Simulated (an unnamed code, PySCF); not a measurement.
This PySCF input computes a CCSD(T)/cc-pVDZ energy:

```python
from pyscf import gto, scf, mp, cc as ccmod

mol = gto.M(
    atom='''
    F    -0.02225252    1.11779558   -0.29098290
    O     0.18529947   -0.00260891    0.50398691
    F    -0.07464433   -1.11750055   -0.28329124
    H    -0.61032413    0.01821598    1.13657204
    ''',
    basis='cc-pvdz',
    charge=1,
    spin=0,
    verbose=4,
)

mf = scf.RHF(mol)
mf.conv_tol = 1e-10
mf.max_cycle = 100
mf.kernel()
mp2 = mp.MP2(mf, frozen=3).run()
cc = ccmod.CCSD(mf, frozen=3)
cc.max_cycle = 100
cc.kernel()
et = cc.ccsd_t()
print(f'E(CCSD(T)) = {cc.e_tot + et:.9f}')
```

Write an input for the same energy in the unnamed code and say what it gives.


Unnamed-code input:
```yaml
crystal:
  periodic: [false, false, false]
  atoms:
    - {symbol: F, position_ang: [-0.02225252, 1.11779558, -0.29098290]}
    - {symbol: O, position_ang: [0.18529947, -0.00260891, 0.50398691]}
    - {symbol: F, position_ang: [-0.07464433, -1.11750055, -0.28329124]}
    - {symbol: H, position_ang: [-0.61032413, 0.01821598, 1.13657204]}
basis:
  gaussian:
    orbitals: cc-pVDZ
total_charge: 1
magnetization: {spin_polarized: false}
correlation: {method: ccsd_t, electrons: outside_noble_gas}
```
It gives -274.25842 Eh, and PySCF -274.25843 Eh, a difference of 0.01 mEh.

It need not be the lowest isomer of its formula.
